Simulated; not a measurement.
**Molecular dynamics of FH6NSi**

The input (input.yaml):

```yaml
crystal:
  periodic: [false, false, false]
  atoms:
    - { symbol: "N", position_ang: [0.370736, 0.039696, -1.896719] }
    - { symbol: H, position_ang: [-0.08885, -0.347455, -0.980262] }
    - { symbol: H, position_ang: [-0.495418, 0.103569, -2.526831] }
    - { symbol: H, position_ang: [0.792542, -0.865126, -2.290141] }
    - { symbol: Si, position_ang: [-0.092976, 0.2514, 1.571481] }
    - { symbol: F, position_ang: [-0.66386, -0.781895, 0.377282] }
    - { symbol: H, position_ang: [-0.523326, 1.615543, 1.280867] }
    - { symbol: H, position_ang: [1.363822, 0.176279, 1.623832] }
    - { symbol: H, position_ang: [-0.662669, -0.192112, 2.840392] }
basis:
  gaussian: { orbitals: STO-3G }
hamiltonian:
  xc: pbe
  dispersion: d4
md:
  timestep: 0.25
  n_steps: 600
  ensemble: nvt_nose_hoover
  temperature: 700.0
  initial_velocities: maxwell_boltzmann
  seed: 71251
  nose_hoover: { tau: 1.0, chain_length: 1 }
```

Run as:

```bash
$ dft run input.yaml --threads 1 --pin off --max-ram 2048MiB --backend cpu --events-out ev --progress --plain --runs-dir out
```

It starts from a relaxed structure.

Output, in part (step lines, the closing report, with atoms numbered from 0):

```
md step     0: t =     0.00 fs  T =   700.0 K  F+E_penalty+E_count = -12021.77749298 eV  E_kin = 0.633374 eV  conserved = -12021.14411898 eV  (20 SCF iters)
md step     1: t =     0.25 fs  T =   694.6 K  F+E_penalty+E_count = -12021.77255102 eV  E_kin = 0.628528 eV  conserved = -12021.14409936 eV  (24 SCF iters)
md step     2: t =     0.50 fs  T =   679.4 K  F+E_penalty+E_count = -12021.75792992 eV  E_kin = 0.614773 eV  conserved = -12021.14403976 eV  (24 SCF iters)
md step     3: t =     0.75 fs  T =   657.1 K  F+E_penalty+E_count = -12021.73454139 eV  E_kin = 0.594581 eV  conserved = -12021.14394348 eV  (24 SCF iters)
md step     4: t =     1.00 fs  T =   631.6 K  F+E_penalty+E_count = -12021.70378097 eV  E_kin = 0.571441 eV  conserved = -12021.14381666 eV  (24 SCF iters)
md step     5: t =     1.25 fs  T =   607.0 K  F+E_penalty+E_count = -12021.66736098 eV  E_kin = 0.549207 eV  conserved = -12021.14366797 eV  (19 SCF iters)
md step     6: t =     1.50 fs  T =   587.5 K  F+E_penalty+E_count = -12021.62713290 eV  E_kin = 0.531597 eV  conserved = -12021.14350892 eV  (19 SCF iters)
md step     7: t =     1.75 fs  T =   576.8 K  F+E_penalty+E_count = -12021.58492851 eV  E_kin = 0.521937 eV  conserved = -12021.14335217 eV  (19 SCF iters)
[... lines left out ...]
md step   597: t =   149.25 fs  T =   832.2 K  F+E_penalty+E_count = -12021.16984135 eV  E_kin = 0.752964 eV  conserved = -12021.14305760 eV  (25 SCF iters)
md step   598: t =   149.50 fs  T =   855.7 K  F+E_penalty+E_count = -12021.15197938 eV  E_kin = 0.774227 eV  conserved = -12021.14299765 eV  (26 SCF iters)
md step   599: t =   149.75 fs  T =   853.7 K  F+E_penalty+E_count = -12021.13174980 eV  E_kin = 0.772453 eV  conserved = -12021.14293051 eV  (26 SCF iters)
md step   600: t =   150.00 fs  T =   827.3 K  F+E_penalty+E_count = -12021.11027907 eV  E_kin = 0.748548 eV  conserved = -12021.14285802 eV  (22 SCF iters)
Total energy: -12021.11030068 eV, -441.7676553488 hartree
Atom 0 at     0.107413    -0.375473    -2.471080 Å, force     0.057779     0.956128     0.492465 eV/Å
Atom 1 at    -0.702199    -1.052135    -2.382347 Å, force    -0.784023    -0.608435    -0.489155 eV/Å
Atom 2 at     0.200507    -0.253337    -1.416080 Å, force     1.056964    -0.491920     1.328100 eV/Å
Atom 3 at    -0.467237     0.533130    -2.496278 Å, force    -0.362959     0.166385    -1.136437 eV/Å
Atom 4 at    -0.231374     0.092664     1.914104 Å, force    -2.670942     1.582969    -1.057438 eV/Å
Atom 5 at    -0.134003    -0.204415     0.241596 Å, force     0.181895     0.593654     0.881045 eV/Å
Atom 6 at     0.171835     1.406349     2.495295 Å, force     0.425669    -0.554501    -0.718684 eV/Å
Atom 7 at     0.442595    -0.976050     2.516963 Å, force     0.730024    -1.160979     0.927436 eV/Å
Atom 8 at    -1.730802     0.140442     2.222683 Å, force     1.365591    -0.483302    -0.227332 eV/Å
Dipole moment:    -0.259196     0.118845     0.549997 e Å
```

The steps, from the saved trajectory:

| time (fs) | T (K) | potential energy less start (eV) | conserved less start (meV/atom) |
| --- | --- | --- | --- |
| 0.0 | 700 | 0.000 | 0.00 |
| 5.0 | 720 | 0.538 | 0.12 |
| 10.0 | 498 | 0.490 | 0.08 |
| 15.0 | 489 | 0.706 | 0.10 |
| 20.0 | 675 | 0.504 | 0.04 |
| 25.0 | 1130 | 0.851 | 0.15 |
| 30.0 | 749 | 0.701 | 0.09 |
| 35.0 | 415 | 0.625 | 0.08 |
| 40.0 | 532 | 0.687 | 0.14 |
| 45.0 | 848 | 0.425 | 0.08 |
| 50.0 | 1058 | 0.467 | 0.07 |
| 55.0 | 664 | 0.362 | 0.04 |
| 60.0 | 563 | 0.770 | 0.18 |
| 65.0 | 514 | 0.497 | 0.09 |
| 70.0 | 834 | 0.814 | 0.13 |
| 75.0 | 899 | 0.641 | 0.08 |
| 80.0 | 783 | 1.041 | 0.21 |
| 85.0 | 465 | 0.770 | 0.10 |
| 90.0 | 593 | 0.927 | 0.17 |
| 95.0 | 805 | 0.499 | 0.07 |
| 100.0 | 967 | 0.842 | 0.16 |
| 105.0 | 562 | 0.455 | 0.04 |
| 110.0 | 497 | 0.555 | 0.12 |
| 115.0 | 545 | 0.577 | 0.13 |
| 120.0 | 730 | 0.658 | 0.08 |
| 125.0 | 822 | 0.813 | 0.13 |
| 130.0 | 704 | 0.766 | 0.14 |
| 135.0 | 682 | 0.981 | 0.24 |
| 140.0 | 600 | 0.616 | 0.10 |
| 145.0 | 861 | 0.719 | 0.14 |
| 150.0 | 827 | 0.667 | 0.14 |

The run went to its last step. The conserved energy stayed within 0.24 meV per atom of its start (net change 0.14 meV per atom), so the integration is sound. A run of 0.15 ps of so small a system gives no equilibrium averages. Limits of this set-up: minimal basis.

The same pairs are bonded in the first frame and the last. Pairs count as bonded within 1.25 times the sum of covalent radii (0.12 Å more for H–H).

Last frame:

```xyz
9
Properties=species:S:1:pos:R:3
N 0.107 -0.376 -2.471
H -0.702 -1.052 -2.382
H 0.201 -0.253 -1.416
H -0.467 0.533 -2.496
Si -0.231 0.093 1.914
F -0.134 -0.204 0.242
H 0.172 1.406 2.495
H 0.443 -0.976 2.517
H -1.731 0.140 2.223
```

The run took 10 min on 1 CPU thread of a shared host.
